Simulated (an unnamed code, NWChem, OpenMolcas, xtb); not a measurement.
Redistribution: C3H7F + CH2F2O → C3H8O + CHF3

Gas-phase species: C3H7F (1-fluoropropane) `CCCF`, singlet; CH2F2O `OC(F)F`, singlet; C3H8O (1-propanol) `CCCO`, singlet; CHF3 (trifluoromethane) `FC(F)F`, singlet. The partners trade F for OH; both sit on C, so the bond types are kept.

Shapes, held fixed at every level: PBE0-D4/def2-TZVP. Flexible molecules stand in one conformer, not always the lowest. Programs: unnamed code, NWChem 7.3.0, OpenMolcas 26.06, xtb 6.7.1. A level may come from different programs for different species; with the same settings they agree closely. Electronic energies: no zero-point or thermal term.

| level | kind | ΔE (kJ/mol) |
| --- | --- | --- |
| GFN0-xTB | semi-empirical | +19.7 |
| HF/STO-3G | Hartree–Fock | +2.7 |
| HF/3-21G | Hartree–Fock | +24.9 |
| HF/def2-SVP | Hartree–Fock | +21.4 |
| B3LYP/6-31G* (spherical functions) | global hybrid | +14.2 |
| PBE0/def2-SVP | global hybrid | +16.5 |

PBE0/def2-SVP gives ΔE = +16.5 kJ/mol; the levels span +2.7 to +24.9. The median of the levels is +18.1. No measured value is set beside it here. Rows in sets without polarisation functions are far from converged.
